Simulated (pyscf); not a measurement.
Elementary routes open to `[OH][SiH]` [singlet] + `[OH][SiH3]` in the gas phase (singlet surface):
A. `[OH][SiH]([OH])[SiH3]` (O–Si broken; O–Si, Si–Si formed)
B. `[O]=[SiH][O][SiH3]` + `[H][H]` (H–O, H–O broken; O–Si, H–H formed)

Structures and frequencies: ωB97X-D3(BJ)/def2-SVP in PySCF.

### Question
Rank the routes by free-energy barrier at 600 K, lowest first, for ωB97M-D3(BJ)/def2-TZVP energies (ideal gas, 1 atm, RRHO with modes under 100 cm⁻¹ raised to 100, one conformer, R ln 2 for chiral ones without a mode under 150 cm⁻¹).

### Answer
A (99.2 kJ/mol), B (321.6 kJ/mol)

Route A is the fastest of these, ahead of the next by 222.4 kJ/mol. The most stable products are those of B (ΔG = -107.5 kJ/mol), whose barrier is 222.4 kJ/mol higher: the kinetic and the thermodynamic product differ. At 1200 K A is still the fastest. A: On the reactant side the descent ends in an adduct with a O–Si contact, 46.2 kJ/mol under the separated species and 19.1 kJ/mol under the saddle at ωB97X-D3(BJ)/def2-TZVP. B: On the reactant side the descent ends in an adduct with a O–Si contact (not fully relaxed), 46.0 kJ/mol under the separated species and 285.9 kJ/mol under the saddle at ωB97X-D3(BJ)/def2-TZVP. Only these routes are compared; each barrier is that of the saddle found, and lower ones may exist. A restricted solution here is unstable towards spin polarisation, so biradical character is likely and single-reference numbers are less safe.
